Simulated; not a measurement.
## Relaxing HfNb

Theory: DFT PBE, scalar-relativistic, plane waves, PAW. Cutoff 420 eV, Γ-centred k mesh, Gaussian smearing, no spin polarisation in the final step.

HfNb was placed on the NaTl (B32) structure type (Fd-3m, No. 227), with Hf in place of Na, Nb in place of Tl, at a guessed volume.

```xyz
4
Lattice="0.0000 3.4694 3.4694 3.4694 0.0000 3.4694 3.4694 3.4694 0.0000" Properties=species:S:1:pos:R:3 pbc="T T T"
Hf    3.4694    3.4694    3.4694
Hf    5.2041    5.2041    5.2041
Nb    0.0000    0.0000    0.0000
Nb    1.7347    1.7347    1.7347
```

Cell and atoms relax at zero pressure; the relaxation can't lower the symmetry of the start. After a coarse first stage the cell is made exact in the group found at 0.06 Å.

Formation energies are uncorrected and refer to the elements' standard structures at the same level.

(1) Which crystal results?

(2) What are its volume, energy, density and gap?

## Answers

(1) It keeps Fd-3m (No. 227). The result has the NaTl (B32) structure. Conventional cell: a = 6.841 Å. Around Hf lie 4 Hf at 2.96 Å, 4 Nb at 2.96 Å and 6 Nb at 3.42 Å; Nb is coordinated by 4 Hf at 2.96 Å, 4 Nb at 2.96 Å and 6 Hf at 3.42 Å.

Space group Fd-3m:1 (No. 227). a = 6.841 Å, b = 6.841 Å, c = 6.841 Å, α = 90.00°, β = 90.00°, γ = 90.00°
| atom | site | symmetry | x | y | z |
| --- | --- | --- | --- | --- | --- |
| Hf | 8a | -43m | 0.5000 | 0.0000 | 0.5000 |
| Nb | 8b | -43m | 0.0000 | 0.0000 | 0.5000 |

(2) The volume per atom is 20.01 Å³. The density is 11.26 g/cm³. The energy over the elements is 0.12 eV/atom. The gap on the 12×12×12 mesh is 0 eV (a metal).

The final run used a 12×12×12 mesh on its 4-atom cell and 0.10 eV smearing. The k mesh leaves about 4 meV/atom of noise in metals. Spin–orbit coupling is left out. A structure relaxed within its symmetry needn't be a true minimum.

Cost: 3 runs of about 1.8 core-minutes in all, on Arm Neoverse V1 (shared hosts).